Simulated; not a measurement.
Born–Oppenheimer molecular dynamics of AlH$_{3}$O$_{2}$ (6 atoms, charge 0, multiplicity 1). It starts at the highest image of a converged band, a first-order saddle point between two minima.

All numbers below come from UKS PBE-D4/def2-SVP.

* ensemble: NVE (velocity Verlet)
* time step: 0.5 fs
* steps asked: 200
* starting velocities drawn for: 100 K
* seed: 7630

Frames 0.5 fs apart, positions in Å.

Velocities at 0.0 fs (Å/ps):

```
Al -1.12 0.58 -0.40
O -0.11 -0.27 -0.35
O 0.99 1.01 2.17
H 9.15 2.83 -9.94
H 4.55 -7.32 -6.86
H 2.21 -22.69 -1.29
```

```xyz
6
Properties=species:S:1:pos:R:3 time_fs=0.0 energy_less_start_eV=0.000 T=100
Al -0.431 0.265 -0.124
O 1.030 0.902 0.477
O -0.565 -1.353 -0.681
H 0.181 -1.973 -0.673
H -1.723 1.158 -0.306
H 1.508 1.002 1.307
6
Properties=species:S:1:pos:R:3 time_fs=0.5 energy_less_start_eV=0.000 T=99
Al -0.431 0.265 -0.124
O 1.030 0.901 0.477
O -0.564 -1.353 -0.680
H 0.186 -1.972 -0.678
H -1.721 1.154 -0.310
H 1.509 0.990 1.306
6
Properties=species:S:1:pos:R:3 time_fs=1.0 energy_less_start_eV=0.001 T=98
Al -0.432 0.266 -0.124
O 1.030 0.901 0.476
O -0.564 -1.352 -0.679
H 0.190 -1.970 -0.683
H -1.719 1.151 -0.313
H 1.510 0.979 1.306
6
Properties=species:S:1:pos:R:3 time_fs=1.5 energy_less_start_eV=0.002 T=96
Al -0.433 0.266 -0.124
O 1.030 0.901 0.476
O -0.563 -1.352 -0.678
H 0.194 -1.968 -0.688
H -1.717 1.147 -0.317
H 1.512 0.968 1.305
6
Properties=species:S:1:pos:R:3 time_fs=2.0 energy_less_start_eV=0.003 T=93
Al -0.433 0.266 -0.124
O 1.029 0.901 0.476
O -0.563 -1.351 -0.677
H 0.197 -1.966 -0.693
H -1.715 1.144 -0.320
H 1.513 0.956 1.305
6
Properties=species:S:1:pos:R:3 time_fs=2.5 energy_less_start_eV=0.004 T=92
Al -0.434 0.266 -0.125
O 1.029 0.901 0.476
O -0.562 -1.351 -0.675
H 0.200 -1.963 -0.698
H -1.714 1.141 -0.323
H 1.515 0.945 1.305
6
Properties=species:S:1:pos:R:3 time_fs=3.0 energy_less_start_eV=0.005 T=91
Al -0.434 0.267 -0.125
O 1.029 0.901 0.476
O -0.561 -1.351 -0.674
H 0.202 -1.959 -0.702
H -1.713 1.139 -0.327
H 1.517 0.934 1.305
6
Properties=species:S:1:pos:R:3 time_fs=3.5 energy_less_start_eV=0.005 T=91
Al -0.435 0.267 -0.125
O 1.029 0.901 0.475
O -0.561 -1.350 -0.673
H 0.203 -1.955 -0.707
H -1.713 1.137 -0.331
H 1.518 0.922 1.306
6
Properties=species:S:1:pos:R:3 time_fs=4.0 energy_less_start_eV=0.005 T=91
Al -0.435 0.267 -0.125
O 1.029 0.901 0.475
O -0.560 -1.350 -0.672
H 0.204 -1.951 -0.712
H -1.713 1.135 -0.334
H 1.520 0.911 1.306
6
Properties=species:S:1:pos:R:3 time_fs=4.5 energy_less_start_eV=0.005 T=90
Al -0.435 0.267 -0.126
O 1.029 0.901 0.475
O -0.559 -1.350 -0.671
H 0.204 -1.947 -0.717
H -1.714 1.135 -0.338
H 1.522 0.900 1.306
6
Properties=species:S:1:pos:R:3 time_fs=5.0 energy_less_start_eV=0.005 T=90
Al -0.436 0.268 -0.126
O 1.029 0.900 0.475
O -0.559 -1.350 -0.670
H 0.205 -1.942 -0.721
H -1.715 1.134 -0.341
H 1.524 0.888 1.306
6
Properties=species:S:1:pos:R:3 time_fs=5.5 energy_less_start_eV=0.006 T=89
Al -0.436 0.268 -0.126
O 1.029 0.900 0.475
O -0.558 -1.350 -0.669
H 0.205 -1.938 -0.726
H -1.717 1.134 -0.345
H 1.525 0.877 1.305
```

Of the whole run (100 fs, mean temperature of the second half 90 K): The conserved energy stayed within 0.014 meV per atom of its start (net change 0.0028 meV per atom), so the integration is sound. A run of 0.1 ps of so small a system gives no equilibrium averages. The orbitals stay closed-shell, which can raise the energy where a bond breaks towards radicals; this wasn't checked here.

The run took 14 min on 2 threads of Intel(R) Xeon(R) Processor @ 2.50GHz (Skylake/Cascade Lake), on a shared host, peak memory 0.13 GiB.
